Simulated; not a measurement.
## Step by step: cohesive energy of Zn (hcp, P6₃/mmc) (energy to part it into free atoms)

Consider the cohesive energy of Zn (hcp, P6₃/mmc) (energy to part it into free atoms). Reaction: Zn (hcp) → Zn (atom). The value is per atom of the solid.

Setting: static, neutral cells (PAW) whose structures rest at the PBE level. The program runs with its PAW set soft_1. A dispersion term (D3(BJ), or D4 for r2SCAN) was computed beside these levels and is taken off wherever the name lacks it.

Total energies of the cells in eV, at zero smearing width. They compare only within one column; the weights balance every element.

| cell | atoms | weight | PBE |
|---|---|---|---|
| Zn (hcp) | 2 | −1 | -6638.06342 |
| Zn (atom) | 1 | +2 | -3317.92777 |

PBE: − (-6638.06342) + 2 × (-3317.92777) = 2.208 eV; dividing by 2 atoms gives 1.10 eV/atom.
